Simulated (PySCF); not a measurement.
Species: C2H2F3O (doublet state).
SMILES with atom numbers: `[CH2:1][O:2][C:3]([F:4])([F:5])[F:6]` (hydrogens: H7, H8 on C1)

Cartesian coordinates in Å at the GFN2-xTB level; atoms count from 1:
```
atom  x, y, z in Å
C1     1.3453   -0.1588    0.0037
O2     0.1899   -0.1298    0.7607
C3    -0.9342    0.1356    0.1100
F4    -1.2106   -0.7543   -0.8581
F5    -1.9512    0.1269    0.9574
F6    -0.9278    1.3329   -0.4983
H7     2.2112   -0.4326    0.5644
H8     1.2864   -0.1106   -1.0643
```

The hyperfine couplings belong to this conformer and change with its torsions.

Computed with UKS B3LYP, pcH-1 on C F H O, non-relativistic, mean-field spin-orbit, GIAO (PySCF). The structure is a single GFN2-xTB conformer in the gas phase; no vibrational or solvent corrections. The geometry wasn't refined by DFT: couplings that depend on bond lengths, twists or pyramidal angles can differ widely from those at the functional's own minimum. Stability of the SCF solution: not tested.

Question: Break the g tensor into its mass correction, gauge correction and orbital-Zeeman/spin–orbit terms.

Answer: 
```json
{"Δg (ppm)": "relativistic mass correction", "1": "-181", "2": "-181", "3": "-181"}
{"Δg (ppm)": "gauge correction", "1": "-2", "2": "49", "3": "37"}
{"Δg (ppm)": "orbital Zeeman/spin–orbit", "1": "321", "2": "1066", "3": "1660"}
{"Δg (ppm)": "total", "1": "138", "2": "934", "3": "1516"}
```

So g = 2.00246, 2.00325, 2.00384 and g_iso = 2.00318; the tensor is rhombic: the two nearest values differ by 42 % of g3 − g1. Axes: g2 points within 9° of the C1–O2 bond.

Question: At 9.642 GHz, how far is the centre of the isotropic spectrum from where a free electron (g = 2.002319) resonates?

Answer: B = hν/(g μB) with μB/h = 13.99624 MHz/mT gives 344.05 mT for the free electron and 343.90 mT at g_iso, 0.15 mT lower.

Question: What are the electron Larmor frequencies g μB B/h along the three axes at 3350 mT?

Answer: 93.8901, 93.9274, 93.9547 GHz for g1, g2 and g3, a range of 64.6 MHz.

Question: Average each term over the three axes. Which is largest in size?

Answer: The orbital-Zeeman/spin–orbit term 1016, the mass correction -181 and the gauge correction 28 ppm, for a total of 863 ppm. The orbital-Zeeman/spin–orbit term is the largest in size. The mass correction is the same along every axis, so the anisotropy comes from the other two: their spans along these axes are 51 (gauge) and 1339 ppm (orbital Zeeman/spin–orbit).

Question: In a frozen sample, at which fields do the three g values resonate at 9.5, 34, 94 and 263 GHz (hyperfine left aside), and which band first spreads them over more than twice a line width of 0.3 mT?

Answer: 
```tsv
band	GHz	B(g3) mT	B(g2) mT	B(g1) mT	spread mT
X	9.5	338.73	338.83	338.96	0.23
Q	34.0	1212.29	1212.64	1213.12	0.83
W	94.0	3351.62	3352.59	3353.92	2.31
J	263.0	9377.40	9380.12	9383.85	6.45
```

The spread grows in proportion to the frequency. Q band is the first where it exceeds 0.6 mT.

The largest Mulliken spin populations are on C1 (+1.01) and O2 (+0.07). No atom but C1 exceeds +0.15. The angles at C1 add up to 358.8°, so it is planar; its axial dipolar tensor and the negative couplings of its protons fit spin in a p orbital normal to that plane.

The HOMO–LUMO gaps are 7.62 eV among the α and 8.86 eV among the β orbitals.

Time: 13 s of wall time (grids of density and orbitals included); peak memory 0.56 GiB. Hardware: Intel Xeon 6975P-C, one thread, shared host.
